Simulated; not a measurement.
**Worked example: the step energy**

An elementary step of C3H4OS, closed shell (C₃H₄OS ([CH2][CH][C]([O])[SH]) → C₃H₄OS (C=CC(O)=S); H–S broken or loosened, H–O formed or tightened). “Start” and “end” are the PBE0-D4/def2-TZVP structures reached by relaxing down either side of its saddle point, with the molecules still in contact.

Computed with an electronic-structure code (basis: def2-TZVPP and def2-QZVPP); correlated methods freeze the cores.

Energies in eV:

| quantity | end | start |
| --- | --- | --- |
| Hartree–Fock, triple zeta (X = 3) | -16010.84934 | -16010.95415 |
| Hartree–Fock, quadruple zeta (X = 4) | -16011.38141 | -16011.48784 |
| MP2 correlation, X = 3 | -24.03244 | -23.95241 |
| MP2 correlation, X = 4 | -25.80985 | -25.71260 |
| CCSD(T) correlation, X = 3 | -26.09529 | -26.04346 |

Q: Work out the step energy at the basis limit: extrapolate Hartree–Fock as E(X) = E∞ + A exp(−7.88 √X) and the MP2 correlation as E(X) = E∞ + B X^−2.97 (the exponents that Neese and Valeev fitted for def2-TZVPP and QZVPP), then add CCSD(T) − MP2 in triple zeta.

A: Each step is linear, so take the differences first (end − start): Hartree–Fock 0.10481 (X = 3) and 0.10643 (X = 4); MP2 correlation -0.08003 and -0.09725; CCSD(T) correlation -0.05183.
Two points give E∞ = E(4) + w [E(4) − E(3)], with w = 1/(exp(7.88 (2 − √3)) − 1) = 0.1377 for Hartree–Fock and w = 1/((4/3)^2.97 − 1) = 0.7407 for the correlation.
Hartree–Fock: 0.10643 + 0.1377 × 0.00162 = 0.1067 eV.
MP2 correlation: -0.09725 + 0.7407 × (-0.01722) = -0.1100 eV.
CCSD(T) − MP2: -0.05183 − (-0.08003) = 0.0282 eV.
Sum: 0.1067 + (-0.1100) + 0.0282 = 0.0249 eV, or 0.57 kcal/mol. Plain CCSD(T) in triple zeta gives 0.0530 eV, so the larger basis shifts the result by -0.0281 eV.

The T1 diagnostic stays at or below 0.020. The restricted Hartree–Fock reference is unstable towards an unrestricted one at one or more of these structures.

Labels in which every atom is bracketed show which atoms are joined, not bond orders.

For scale, one of the runs: CCSD(T)/def2-TZVPP, 222 basis functions (an equivalent command: `dft run in.yaml --threads 4`). Time: 27 s of wall clock on 4 CPU threads; the host was shared. Peak host memory: 3.9 GiB.
